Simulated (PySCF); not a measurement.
Stationary points of NO2

Method: PySCF, r2SCAN, basis N def2-TZVP, O def2-TZVP (no relativity, density fitting).

Relaxations began from a few typed shapes; open shells are unrestricted. The search is not exhaustive: other isomers or separated fragments can lie lower, and high-lying points may rest on an excited occupation.

(1) Order these stationary points by electronic energy, lowest first, in kJ/mol from the lowest minimum.
A. doublet C2v: N–O 1.193 Å (×2); O–N–O 134.1°
B. doublet C2v: N–O 1.369 Å (×2), O–O 1.490 Å; N–O–O 57.0° (×2), O–N–O 66.0°
C. doublet D∞h: N–O 1.197 Å (×2); O–N–O 180.0°

(2) Which of them are minima?

Answers

(1) A (0.0), C (162.4), B (342.9).

(2) By energy in kJ/mol, 0.0: minimum; 162.4: saddle point, 1 imaginary mode; 342.9: minimum.

The electron or spin density has lower symmetry than the nuclear frame for the doublet D∞h at 162.4 kJ/mol.

Cost: 3 timed runs behind this (inputs of 3 atoms) took 24 to 43 s of wall time each, on 2 to 4 threads of Arm Neoverse V2. The hosts were shared with other jobs, which can slow a run.
